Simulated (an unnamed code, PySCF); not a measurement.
Complex: C2H4 (SMILES C=C) (first 6 atoms) with C2H4 (SMILES C=C); geometry from B3LYP-D3(BJ)/def2-TZVP.
(charge 0, multiplicity 1):
```xyz
12

C      0.72256     0.10537     0.54329
C     -0.56149    -0.21802     0.49865
H      1.31211     0.21835    -0.35854
H      1.23772     0.27087     1.48170
H     -1.15373    -0.33156     1.39853
H     -1.07401    -0.38261    -0.44149
C     -0.24146     0.69803     4.25289
C      0.08124    -0.58592     4.30495
H     -0.34138     1.22423     3.31133
H     -0.41927     1.27648     5.15146
H      0.18037    -1.10948     5.24819
H      0.25950    -1.16705     3.40832
```

Counterpoise-corrected where a basis set is named; no monomer relaxation. Rows marked so take none.

Cores are frozen in the correlated methods. CBS(a, b) extrapolates the correlation energy as X⁻³ and adds the Hartree–Fock energy of set b. Rows in 3-21G carry no dispersion term and start afresh at each structure.

Run with the unnamed code with Gaussian orbitals; PySCF for 3-21G rows, the dispersion terms.

```json
[
 {"level": "HF/3-21G (no counterpoise)", "interaction energy (kcal/mol)": "-0.41"},
 {"level": "PBE-D3(BJ)/def2-TZVPPD", "interaction energy (kcal/mol)": "-1.63"},
 {"level": "BLYP-D4/def2-TZVPPD", "interaction energy (kcal/mol)": "-1.18"},
 {"level": "r2SCAN-D3(BJ)/def2-TZVPPD", "interaction energy (kcal/mol)": "-1.38"},
 {"level": "B3LYP-D3(BJ)/def2-TZVPPD", "interaction energy (kcal/mol)": "-1.52"},
 {"level": "B2PLYP-D4/def2-TZVPPD", "interaction energy (kcal/mol)": "-1.20"},
 {"level": "MP2/aug-cc-pVDZ", "interaction energy (kcal/mol)": "-1.19"},
 {"level": "SCS-MP2/aug-cc-pVDZ", "interaction energy (kcal/mol)": "-0.71"},
 {"level": "MP2/CBS(aug-cc-pVDZ, aug-cc-pVTZ) + ΔCCSD(T)/aug-cc-pVDZ", "interaction energy (kcal/mol)": "___"}
]
```

Some entries are withheld; supply them.


- MP2/CBS(aug-cc-pVDZ, aug-cc-pVTZ) + ΔCCSD(T)/aug-cc-pVDZ, interaction energy (kcal/mol): -1.46
